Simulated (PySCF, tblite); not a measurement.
# C₂H₃NS: bond homolysis, EPR parameters

Aim: compute the bond homolysis, EPR parameters of C₂H₃NS (`N#CCS`).

Programs: tblite 0.8.0 and PySCF 2.14.0, with routines of our own; each step states its level. All values are computed. Atoms count from 0.

## (1) The starting structure

7 atoms, charge 0, multiplicity 1; geometry from: start built from the parent or by distance geometry.

## (2) Optimising the geometry with GFN2-xTB

Job settings and geometry (Å):

```
{"job": {"kind": "relax", "xc": "GFN2-xTB", "basis": "xTB"}, "charge": 0, "multiplicity": 1}
N      2.051500    -1.087600    -0.042500
C      1.140300    -0.331800    -0.053300
C      0.038700     0.583100     0.003500
S     -1.430500    -0.269400    -0.717400
H      0.219000     1.489100    -0.576200
H     -0.236100     0.843200     1.046300
H     -1.776300    -1.216800     0.285500
```

Started as:

```console
$ OMP_NUM_THREADS=1 python redox_run.py task.json out
```

The driver reads the jobs from task.json and runs them one after another.

Log:

```text
step      E/eV     max force
  0    -324.20569    4.648
  1    -323.67262   17.219
  2    -324.36068    1.350
  3    -324.38758    0.640
  4    -324.41163    0.519
  5    -324.42023    0.464
  6    -324.43234    0.220
  7    -324.43413    0.207
  8    -324.43755    0.138
  9    -324.43830    0.091
 10    -324.43871    0.055
 11    -324.43899    0.071
 12    -324.43961    0.104
 13    -324.44026    0.116
 14    -324.44078    0.071
 15    -324.44107    0.061
 16    -324.44128    0.052
 17    -324.44150    0.074
 18    -324.44190    0.094
 19    -324.44265    0.147
 20    -324.44396    0.194
 21    -324.44565    0.193
 22    -324.44701    0.102
 23    -324.44758    0.067
 24    -324.44787    0.059
 25    -324.44817    0.074
 26    -324.44846    0.066
 27    -324.44862    0.040
 28    -324.44866    0.016
 29    -324.44868    0.014
 30    -324.44873    0.024
 31    -324.44877    0.029
 32    -324.44880    0.018
 33    -324.44881    0.008
```

Relaxation path: (not every step is listed) (the energy doesn't fall at every step)

| step | energy from step 0 (eV) | largest force (eV/Å) |
| --- | --- | --- |
| 0 | 0.0000 | 4.6479 |
| 1 | 0.5331 | 17.2187 |
| 2 | -0.1550 | 1.3497 |
| 3 | -0.1819 | 0.6403 |
| 4 | -0.2059 | 0.5193 |
| 5 | -0.2145 | 0.4639 |
| 6 | -0.2267 | 0.2198 |
| 7 | -0.2284 | 0.2073 |
| 8 | -0.2319 | 0.1381 |
| 10 | -0.2330 | 0.0546 |
| 12 | -0.2339 | 0.1041 |
| 14 | -0.2351 | 0.0713 |
| 16 | -0.2356 | 0.0516 |
| 18 | -0.2362 | 0.0945 |
| 20 | -0.2383 | 0.1939 |
| 22 | -0.2413 | 0.1015 |
| 24 | -0.2422 | 0.0592 |
| 26 | -0.2428 | 0.0656 |
| 28 | -0.2430 | 0.0161 |
| 29 | -0.2430 | 0.0145 |
| 30 | -0.2430 | 0.0244 |
| 31 | -0.2431 | 0.0294 |
| 32 | -0.2431 | 0.0185 |
| 33 | -0.2431 | 0.0082 |

Distances of close pairs at the start and the end, largest changes first:

| bond | before (Å) | after (Å) | change (Å) |
| --- | --- | --- | --- |
| S3–H6 | 1.422 | 1.332 | -0.090 |
| N0–C1 | 1.184 | 1.143 | -0.041 |
| C2–H5 | 1.109 | 1.092 | -0.017 |
| C2–S3 | 1.845 | 1.842 | -0.003 |
| C1–C2 | 1.433 | 1.434 | +0.001 |
| C2–H4 | 1.091 | 1.091 | +0.000 |

The final coordinates are the input of the step that follows.

## (3) Infrared spectrum with GFN2-xTB

Job settings and geometry (Å):

```
{"job": {"kind": "ir", "xc": "GFN2-xTB", "basis": "xTB"}, "charge": 0, "multiplicity": 1}
N      1.933419    -1.119791    -0.021892
C      1.091828    -0.346982    -0.002288
C     -0.000255     0.582124     0.028239
S     -1.528780    -0.197182    -0.642377
H      0.206168     1.435398    -0.619299
H     -0.189956     0.920804     1.048841
H     -1.505757    -1.264563     0.154620
```

Log:

```text
mode    cm-1     km/mol
  1     156.3     10.08
  2     172.8     49.02
  3     373.8      1.30
  4     488.4      0.88
  5     692.6      0.90
  6     766.0      9.76
  7     919.4     16.01
  8     995.3      6.70
  9    1088.4      2.71
 10    1192.3      3.98
 11    1382.1      9.18
 12    2406.5    173.22
 13    2433.2    112.99
 14    2960.7      1.33
 15    2991.3      0.33
ZPE 113.760  H(298)-E 129.318  G(298)-E 40.390 kJ/mol  S 298.27 J/(mol K)
```

The strongest bands and the atoms that carry them (share of the mass-weighted mode):

| cm⁻¹ | km/mol | atoms |
| --- | --- | --- |
| 156 | 10.1 | N0 37 %, H6 23 %, S3 19 %, C2 12 % |
| 173 | 49.0 | H6 69 %, S3 14 %, N0 10 % |
| 766 | 9.8 | H6 35 %, C2 25 %, H5 21 %, H4 10 % |
| 919 | 16.0 | H6 39 %, C2 24 %, H5 15 %, H4 11 % |
| 995 | 6.7 | C2 41 %, N0 22 %, H4 19 % |
| 1382 | 9.2 | H4 45 %, H5 45 % |
| 2406 | 173.2 | C1 60 %, N0 39 % |
| 2433 | 113.0 | H6 97 % |

## (4) Optimising the geometry at PBE0-D3(BJ)/def2-SVP

Settings changed since step 3:

```diff
@@ -1,2 +1,2 @@
-{"job": {"kind": "ir", "xc": "GFN2-xTB", "basis": "xTB"}, "charge": 0, "multiplicity": 1}
+{"job": {"xc": "PBE0", "basis": "def2-SVP", "d3": "d3bj", "grid": 1, "kind": "geom"}, "charge": 0, "multiplicity": 1}
 N      1.933419    -1.119791    -0.021892
```

Log:

```text
step   0  E = -530.41410282  max force = 0.028157
step   1  E = -530.41576495  max force = 0.003946
step   2  E = -530.41587359  max force = 0.001160
step   3  E = -530.41590363  max force = 0.000424
step   4  E = -530.41591278  max force = 0.000083
optimisation converged
```

Wall time 7.9 s (1 thread of Arm Neoverse V1, shared host).

Step by step:

| step | energy from step 0 (eV) | largest force component (eV/Å) |
| --- | --- | --- |
| 0 | 0.0000 | 1.4479 |
| 1 | -0.0452 | 0.2029 |
| 2 | -0.0482 | 0.0596 |
| 3 | -0.0490 | 0.0218 |
| 4 | -0.0493 | 0.0043 |

Close pairs (by a distance rule), those that changed most:

| bond | before (Å) | after (Å) | change (Å) |
| --- | --- | --- | --- |
| C1–C2 | 1.434 | 1.455 | +0.020 |
| C2–S3 | 1.842 | 1.823 | -0.020 |
| S3–H6 | 1.332 | 1.350 | +0.018 |
| N0–C1 | 1.143 | 1.157 | +0.014 |
| C2–H4 | 1.091 | 1.101 | +0.010 |
| C2–H5 | 1.092 | 1.100 | +0.008 |

The end geometry stands in the next job.

| at the end point | value |
| --- | --- |
| point group (found at 0.08 Å tolerance) | C1 |
| rotational constants (GHz, main isotopes) | 23.153, 3.092, 2.817 |
| dipole moment (D) | 3.11 |

## (5) Harmonic vibrations (C2H3NS): PBE0-D3(BJ)/def2-SVP

Job settings and geometry (Å):

```
{"job": {"xc": "PBE0", "basis": "def2-SVP", "d3": "d3bj", "grid": 2, "kind": "hessian"}, "charge": 0, "multiplicity": 1}
N      1.998884    -1.154557    -0.066027
C      1.126168    -0.395317    -0.034519
C      0.007622     0.532630     0.026289
S     -1.531011    -0.130290    -0.691291
H      0.246212     1.430898    -0.563268
H     -0.149661     0.856880     1.065939
H     -1.688513    -1.124517     0.209010
```

Log:

```text
coarse grid: 6720 points
cycle   1  E = -530.3168125312  dE =  3.647e-01  |g| = 4.193e-01  |ddm| = 2.909e+00
cycle   2  E = -530.1413456307  dE =  1.755e-01  |g| = 9.780e-01  |ddm| = 1.246e+00
cycle   3  E = -530.3632543158  dE = -2.219e-01  |g| = 5.019e-02  |ddm| = 7.656e-01
cycle   4  E = -530.3639327164  dE = -6.784e-04  |g| = 1.999e-02  |ddm| = 1.128e-01
cycle   5  E = -530.3640355623  dE = -1.028e-04  |g| = 4.082e-03  |ddm| = 2.987e-02
cycle   6  E = -530.3640396882  dE = -4.126e-06  |g| = 1.169e-03  |ddm| = 5.378e-03
final grid: 61272 points
cycle   7  E = -530.4159262408  dE = -1.008e-05  |g| = 4.161e-03  |ddm| = 2.030e-02
cycle   8  E = -530.4159249734  dE =  1.267e-06  |g| = 4.678e-03  |ddm| = 1.106e-02
cycle   9  E = -530.4159308570  dE = -5.884e-06  |g| = 7.531e-04  |ddm| = 6.503e-03
cycle  10  E = -530.4159309780  dE = -1.209e-07  |g| = 2.908e-04  |ddm| = 8.136e-04
cycle  11  E = -530.4159309961  dE = -1.815e-08  |g| = 4.804e-05  |ddm| = 2.438e-04
cycle  12  E = -530.4159309967  dE = -5.604e-10  |g| = 1.111e-05  |ddm| = 7.269e-05
cycle  13  E = -530.4159309967  dE = -3.638e-11  |g| = 1.475e-06  |ddm| = 2.083e-05
converged SCF energy = -530.4159309967

mode    cm-1
  1     180.1
  2     233.9
  3     386.7
  4     510.2
  5     716.9
  6     796.0
  7     975.6
  8    1013.3
  9    1203.1
 10    1263.8
 11    1420.3
 12    2412.4
 13    2717.4
 14    3096.5
 15    3160.6
ZPE 120.146  H(298)-E 135.153  G(298)-E 47.467 kJ/mol  S 294.10 J/(mol K)
```

Wall time 37 s (1 thread of Arm Neoverse V1, shared host); peak memory 1.1 GiB.

Zero-point energy 120.15 kJ/mol (xTB gave 113.76).

## (6) Single point (C₂H₃NS): M06-2X/def2-TZVP

Geometry: PBE0-D3(BJ)/def2-SVP.

Settings changed since step 5:

```diff
@@ -1,2 +1,2 @@
-{"job": {"xc": "PBE0", "basis": "def2-SVP", "d3": "d3bj", "grid": 2, "kind": "hessian"}, "charge": 0, "multiplicity": 1}
+{"job": {"kind": "sp", "xc": "M06-2X", "basis": "def2-TZVP", "grid": 3}, "charge": 0, "multiplicity": 1}
 N      1.998884    -1.154557    -0.066027
```

Log:

```text
coarse grid: 29216 points
cycle   1  E = -530.8616759474  dE =  4.737e-01  |g| = 4.715e-01  |ddm| = 2.121e+00
cycle   2  E = -530.7604422839  dE =  1.012e-01  |g| = 8.710e-01  |ddm| = 9.455e-01
cycle   3  E = -530.9237488420  dE = -1.633e-01  |g| = 4.549e-02  |ddm| = 5.774e-01
cycle   4  E = -530.9242061639  dE = -4.573e-04  |g| = 3.133e-02  |ddm| = 7.672e-02
cycle   5  E = -530.9244381038  dE = -2.319e-04  |g| = 5.365e-03  |ddm| = 3.183e-02
cycle   6  E = -530.9244453811  dE = -7.277e-06  |g| = 2.056e-03  |ddm| = 7.196e-03
final grid: 90448 points
cycle   7  E = -530.9244111564  dE = -6.351e-06  |g| = 2.798e-03  |ddm| = 1.728e-02
cycle   8  E = -530.9244107771  dE =  3.793e-07  |g| = 3.115e-03  |ddm| = 4.346e-03
cycle   9  E = -530.9244126742  dE = -1.897e-06  |g| = 7.453e-04  |ddm| = 2.191e-03
cycle  10  E = -530.9244127847  dE = -1.105e-07  |g| = 1.851e-04  |ddm| = 5.150e-04
cycle  11  E = -530.9244127923  dE = -7.639e-09  |g| = 3.768e-05  |ddm| = 1.728e-04
converged SCF energy = -530.9244127923
```

Wall time 7.9 s (1 thread of Arm Neoverse V1, shared host); peak memory 0.56 GiB.

## (7) Relaxing the molecule with GFN2-xTB

This step treats C₂H₂N radical, labelled `[CH2]C#N` (the label fixes atoms and charge, not where charge and spin sit).

Job settings and geometry (Å):

```
{"job": {"kind": "relax", "xc": "GFN2-xTB", "basis": "xTB"}, "charge": 0, "multiplicity": 2}
N      2.015100    -1.160700    -0.071300
C      1.115400    -0.386700    -0.057500
C      0.025100     0.525000     0.029500
H      0.243700     1.445500    -0.583900
H     -0.152900     0.853000     1.077300
```

Log:

```text
step      E/eV     max force
  0    -219.91042    3.450
  1    -220.03869    6.262
  2    -220.27633    1.367
  3    -220.32331    0.765
  4    -220.41564    0.610
  5    -220.43521    0.632
  6    -220.44418    0.563
  7    -220.47637    0.986
  8    -220.48137    0.259
  9    -220.48307    0.075
 10    -220.48343    0.056
 11    -220.48353    0.036
 12    -220.48357    0.014
 13    -220.48358    0.011
 14    -220.48358    0.011
 15    -220.48359    0.007
```

Along the way:

| step | energy from step 0 (eV) | largest force (eV/Å) |
| --- | --- | --- |
| 0 | 0.0000 | 3.4496 |
| 1 | -0.1283 | 6.2616 |
| 2 | -0.3659 | 1.3669 |
| 3 | -0.4129 | 0.7649 |
| 4 | -0.5052 | 0.6103 |
| 5 | -0.5248 | 0.6317 |
| 6 | -0.5338 | 0.5633 |
| 7 | -0.5660 | 0.9859 |
| 8 | -0.5710 | 0.2589 |
| 9 | -0.5727 | 0.0747 |
| 10 | -0.5730 | 0.0560 |
| 11 | -0.5731 | 0.0356 |
| 12 | -0.5731 | 0.0140 |
| 13 | -0.5732 | 0.0108 |
| 14 | -0.5732 | 0.0107 |
| 15 | -0.5732 | 0.0071 |

Distances of close pairs at the start and the end, largest changes first:

| bond | before (Å) | after (Å) | change (Å) |
| --- | --- | --- | --- |
| C1–C2 | 1.424 | 1.354 | -0.070 |
| C2–H3 | 1.128 | 1.075 | -0.053 |
| C2–H4 | 1.112 | 1.075 | -0.037 |
| N0–C1 | 1.187 | 1.163 | -0.024 |

The next job starts from the end point, and lists it.

## (8) Infrared spectrum with GFN2-xTB

Job settings and geometry (Å):

```
{"job": {"kind": "ir", "xc": "GFN2-xTB", "basis": "xTB"}, "charge": 0, "multiplicity": 2}
N      1.932255    -1.212578    -0.124869
C      1.171432    -0.341548    -0.005419
C      0.284799     0.672431     0.136181
H      0.134201     1.380127    -0.658876
H     -0.276218     0.777807     1.047025
```

Log:

```text
mode    cm-1     km/mol
  1     372.3      2.30
  2     383.1      4.66
  3     681.0     43.14
  4     925.0      7.39
  5    1136.5      0.43
  6    1352.1      8.74
  7    2198.5     51.18
  8    3110.7      0.06
  9    3148.1      0.86
ZPE 79.596  H(298)-E 91.780  G(298)-E 17.538 kJ/mol  S 249.01 J/(mol K)
```

The strongest bands and the atoms that carry them (share of the mass-weighted mode):

| cm⁻¹ | km/mol | atoms |
| --- | --- | --- |
| 372 | 2.3 | C1 52 %, N0 20 %, H4 13 %, H3 13 % |
| 383 | 4.7 | C1 65 %, N0 19 % |
| 681 | 43.1 | H3 35 %, H4 35 %, C2 26 % |
| 925 | 7.4 | H3 31 %, H4 31 %, C2 20 %, C1 17 % |
| 1136 | 0.4 | C2 37 %, N0 25 %, H4 15 %, H3 15 % |
| 1352 | 8.7 | H4 34 %, H3 34 %, C2 28 % |
| 2198 | 51.2 | C1 62 %, N0 37 % |
| 3148 | 0.9 | H4 46 %, H3 44 %, C2 10 % |

## (9) Optimising the geometry at PBE0-D3(BJ)/def2-SVP

This step treats C2H2N radical, labelled `[CH2]C#N` (the label fixes atoms and charge, not where charge and spin sit).

Job settings and geometry (Å):

```
{"job": {"xc": "PBE0", "basis": "def2-SVP", "d3": "d3bj", "grid": 1, "kind": "geom"}, "charge": 0, "multiplicity": 2}
N      1.932255    -1.212578    -0.124869
C      1.171432    -0.341548    -0.005419
C      0.284799     0.672431     0.136181
H      0.134201     1.380127    -0.658876
H     -0.276218     0.777807     1.047025
```

Log:

```text
step   0  E = -131.83459693  max force = 0.019313
step   1  E = -131.83597875  max force = 0.001481
step   2  E = -131.83598221  max force = 0.000044
optimisation converged
```

Wall time 2.9 s (1 thread of Arm Neoverse V1, shared host).

Step by step:

| step | energy from step 0 (eV) | largest force component (eV/Å) |
| --- | --- | --- |
| 0 | 0.0000 | 0.9931 |
| 1 | -0.0376 | 0.0762 |
| 2 | -0.0377 | 0.0023 |

Close pairs (by a distance rule), those that changed most:

| bond | before (Å) | after (Å) | change (Å) |
| --- | --- | --- | --- |
| C1–C2 | 1.354 | 1.384 | +0.030 |
| C2–H4 | 1.075 | 1.092 | +0.017 |
| C2–H3 | 1.075 | 1.092 | +0.017 |
| N0–C1 | 1.163 | 1.172 | +0.009 |

The next job starts from the end point, and lists it.

| at the end point | value |
| --- | --- |
| point group (found at 0.08 Å tolerance) | C2v |
| rotational constants (GHz, main isotopes) | 281.0, 10.247, 9.886 |
| dipole moment (D) | 3.34 |
| ⟨S²⟩ | 0.773 |

## (10) Harmonic vibrations (C2H2N radical): PBE0-D3(BJ)/def2-SVP

Job settings and geometry (Å):

```
{"job": {"xc": "PBE0", "basis": "def2-SVP", "d3": "d3bj", "grid": 2, "kind": "hessian"}, "charge": 0, "multiplicity": 2}
N      1.952322    -1.231597    -0.121331
C      1.183752    -0.354450    -0.003965
C      0.276181     0.680857     0.135934
H      0.129020     1.394192    -0.677270
H     -0.294791     0.786526     1.060427
```

Log:

```text
coarse grid: 4480 points
cycle   1  E = -131.7821528161  dE =  2.395e-01  |g| = 2.441e-01  |ddm| = 1.761e+00
cycle   2  E = -131.6477444923  dE =  1.344e-01  |g| = 5.863e-01  |ddm| = 6.565e-01
cycle   3  E = -131.8182286613  dE = -1.705e-01  |g| = 2.808e-02  |ddm| = 4.327e-01
cycle   4  E = -131.8189681356  dE = -7.395e-04  |g| = 1.519e-02  |ddm| = 5.811e-02
cycle   5  E = -131.8192042878  dE = -2.362e-04  |g| = 4.741e-03  |ddm| = 2.293e-02
cycle   6  E = -131.8192598619  dE = -5.557e-05  |g| = 1.954e-03  |ddm| = 1.262e-02
cycle   7  E = -131.8192701213  dE = -1.026e-05  |g| = 1.253e-03  |ddm| = 5.629e-03
cycle   8  E = -131.8192728980  dE = -2.777e-06  |g| = 5.384e-04  |ddm| = 2.805e-03
final grid: 44152 points
cycle   9  E = -131.8359882805  dE = -8.075e-06  |g| = 1.993e-03  |ddm| = 7.491e-03
cycle  10  E = -131.8359892951  dE = -1.015e-06  |g| = 1.741e-03  |ddm| = 4.181e-03
cycle  11  E = -131.8359906608  dE = -1.366e-06  |g| = 8.034e-04  |ddm| = 1.955e-03
cycle  12  E = -131.8359909749  dE = -3.141e-07  |g| = 1.503e-04  |ddm| = 5.690e-04
cycle  13  E = -131.8359910711  dE = -9.623e-08  |g| = 7.452e-05  |ddm| = 6.125e-04
cycle  14  E = -131.8359910858  dE = -1.464e-08  |g| = 4.178e-05  |ddm| = 2.833e-04
cycle  15  E = -131.8359910875  dE = -1.719e-09  |g| = 6.133e-06  |ddm| = 8.075e-05
cycle  16  E = -131.8359910876  dE = -6.608e-11  |g| = 1.668e-06  |ddm| = 1.662e-05
converged SCF energy = -131.8359910876

mode    cm-1
  1     380.0
  2     438.0
  3     653.5
  4    1005.1
  5    1078.7
  6    1416.7
  7    2186.7
  8    3186.1
  9    3307.4
ZPE 81.659  H(298)-E 93.693  G(298)-E 19.598 kJ/mol  S 248.51 J/(mol K)
```

Run time: 20 s. Hardware: 1 thread of Arm Neoverse V1, shared host; peak memory 0.75 GiB.

Zero-point energy 81.66 kJ/mol (xTB gave 79.60).

## (11) Geometry optimisation with GFN2-xTB

This step treats HS radical, labelled `[SH]` (the label fixes atoms and charge, not where charge and spin sit).

Job settings and geometry (Å):

```
{"job": {"kind": "relax", "xc": "GFN2-xTB", "basis": "xTB"}, "charge": 0, "multiplicity": 2}
S     -1.514800    -0.136400    -0.696600
H     -1.699200    -1.115900     0.186000
```

Log:

```text
step      E/eV     max force
  0    -100.76028    0.017
  1    -100.76029    0.006
```

The steps of the relaxation:

| step | energy from step 0 (eV) | largest force (eV/Å) |
| --- | --- | --- |
| 0 | 0.0000 | 0.0171 |
| 1 | 0.0000 | 0.0065 |

The bond:

| bond | before (Å) | after (Å) | change (Å) |
| --- | --- | --- | --- |
| S0–H1 | 1.331 | 1.331 | -0.001 |

The end geometry stands in the next job.

## (12) Infrared spectrum with GFN2-xTB

Job settings and geometry (Å):

```
{"job": {"kind": "ir", "xc": "GFN2-xTB", "basis": "xTB"}, "charge": 0, "multiplicity": 2}
S     -1.514802    -0.136589    -0.696409
H     -1.699208    -1.115681     0.185831
```

Log:

```text
mode    cm-1     km/mol
  1    2458.5    116.73
ZPE 14.705  H(298)-E 23.382  G(298)-E -35.568 kJ/mol  S 197.72 J/(mol K)
```

Which atoms move in the most intense modes:

| cm⁻¹ | km/mol | atoms |
| --- | --- | --- |
| 2458 | 116.7 | H1 97 % |

## (13) Geometry optimisation at PBE0-D3(BJ)/def2-SVP

This step treats HS radical, labelled `[SH]` (the label fixes atoms and charge, not where charge and spin sit).

Job settings and geometry (Å):

```
{"job": {"xc": "PBE0", "basis": "def2-SVP", "d3": "d3bj", "grid": 1, "kind": "geom"}, "charge": 0, "multiplicity": 2}
S     -1.514802    -0.136589    -0.696409
H     -1.699208    -1.115681     0.185831
```

Log:

```text
step   0  E = -398.47361509  max force = 0.009291
step   1  E = -398.47386549  max force = 0.002494
step   2  E = -398.47388693  max force = 0.000147
step   3  E = -398.47388702  max force = 0.000009
optimisation converged
```

Wall time 0.73 s (1 thread of Arm Neoverse V1, shared host).

Along the way:

| step | energy from step 0 (eV) | largest force component (eV/Å) |
| --- | --- | --- |
| 0 | 0.0000 | 0.4778 |
| 1 | -0.0068 | 0.1282 |
| 2 | -0.0074 | 0.0076 |
| 3 | -0.0074 | 0.0005 |

The bond:

| bond | before (Å) | after (Å) | change (Å) |
| --- | --- | --- | --- |
| S0–H1 | 1.331 | 1.354 | +0.023 |

The next job starts from the end point, and lists it.

| at the end point | value |
| --- | --- |
| point group (found at 0.08 Å tolerance) | Cinfv |
| rotational constants (GHz, main isotopes) | 282.2, 282.2 |
| dipole moment (D) | 1.04 |
| ⟨S²⟩ | 0.753 |

## (14) Harmonic vibrations (HS radical): PBE0-D3(BJ)/def2-SVP

Job settings and geometry (Å):

```
{"job": {"xc": "PBE0", "basis": "def2-SVP", "d3": "d3bj", "grid": 2, "kind": "hessian"}, "charge": 0, "multiplicity": 2}
S     -1.511540    -0.128155    -0.703820
H     -1.702754    -1.124136     0.193211
```

Log:

```text
coarse grid: 2248 points
cycle   1  E = -398.4335280703  dE = -1.160e-01  |g| = 7.728e-02  |ddm| = 9.232e-01
cycle   2  E = -398.4370016529  dE = -3.474e-03  |g| = 4.979e-02  |ddm| = 1.800e-01
cycle   3  E = -398.4387169030  dE = -1.715e-03  |g| = 7.289e-03  |ddm| = 7.940e-02
cycle   4  E = -398.4387592756  dE = -4.237e-05  |g| = 8.570e-04  |ddm| = 1.145e-02
cycle   5  E = -398.4387601066  dE = -8.309e-07  |g| = 1.843e-04  |ddm| = 1.483e-03
final grid: 17120 points
cycle   6  E = -398.4738873801  dE = -4.544e-06  |g| = 1.583e-03  |ddm| = 9.098e-03
cycle   7  E = -398.4738882242  dE = -8.442e-07  |g| = 1.008e-03  |ddm| = 4.056e-03
cycle   8  E = -398.4738888109  dE = -5.867e-07  |g| = 7.570e-05  |ddm| = 1.626e-03
cycle   9  E = -398.4738888158  dE = -4.898e-09  |g| = 2.605e-05  |ddm| = 1.221e-04
cycle  10  E = -398.4738888168  dE = -9.812e-10  |g| = 4.300e-06  |ddm| = 6.523e-05
cycle  11  E = -398.4738888168  dE = -4.491e-11  |g| = 1.022e-06  |ddm| = 1.495e-05
converged SCF energy = -398.4738888168

mode    cm-1
  1    2709.9
ZPE 16.209  H(298)-E 24.885  G(298)-E -34.149 kJ/mol  S 198.00 J/(mol K)
```

It took 1.6 s on 1 thread of Arm Neoverse V1, shared host.

Zero-point energy 16.21 kJ/mol (xTB gave 14.71).

## (15) Single point (C2H2N radical): M06-2X/def2-TZVP

Geometry: PBE0-D3(BJ)/def2-SVP.

Job settings and geometry (Å):

```
{"job": {"kind": "sp", "xc": "M06-2X", "basis": "def2-TZVP", "grid": 3}, "charge": 0, "multiplicity": 2}
N      1.952322    -1.231597    -0.121331
C      1.183752    -0.354450    -0.003965
C      0.276181     0.680857     0.135934
H      0.129020     1.394192    -0.677270
H     -0.294791     0.786526     1.060427
```

Log:

```text
coarse grid: 20424 points
cycle   1  E = -132.0360239170  dE =  3.155e-01  |g| = 2.702e-01  |ddm| = 1.268e+00
cycle   2  E = -131.9642317922  dE =  7.179e-02  |g| = 5.106e-01  |ddm| = 5.696e-01
cycle   3  E = -132.0819378108  dE = -1.177e-01  |g| = 2.644e-02  |ddm| = 3.514e-01
cycle   4  E = -132.0827875787  dE = -8.498e-04  |g| = 1.109e-02  |ddm| = 4.756e-02
cycle   5  E = -132.0829398679  dE = -1.523e-04  |g| = 6.380e-03  |ddm| = 1.579e-02
cycle   6  E = -132.0829859233  dE = -4.606e-05  |g| = 2.334e-03  |ddm| = 7.964e-03
cycle   7  E = -132.0829982576  dE = -1.233e-05  |g| = 7.698e-04  |ddm| = 5.553e-03
cycle   8  E = -132.0829998986  dE = -1.641e-06  |g| = 3.324e-04  |ddm| = 2.029e-03
final grid: 61760 points
cycle   9  E = -132.0833764742  dE = -5.457e-06  |g| = 5.802e-04  |ddm| = 1.021e-02
cycle  10  E = -132.0833768016  dE = -3.274e-07  |g| = 3.106e-04  |ddm| = 9.358e-04
cycle  11  E = -132.0833768809  dE = -7.932e-08  |g| = 2.383e-04  |ddm| = 3.755e-04
cycle  12  E = -132.0833769353  dE = -5.439e-08  |g| = 1.544e-04  |ddm| = 2.896e-04
cycle  13  E = -132.0833769590  dE = -2.365e-08  |g| = 6.171e-05  |ddm| = 1.541e-04
cycle  14  E = -132.0833769747  dE = -1.571e-08  |g| = 1.847e-05  |ddm| = 2.342e-04
cycle  15  E = -132.0833769757  dE = -1.030e-09  |g| = 7.136e-06  |ddm| = 5.831e-05
converged SCF energy = -132.0833769757
```

Wall time 7.7 s (1 thread of Arm Neoverse V1, shared host).

(Part 1 of 3 ends here.)
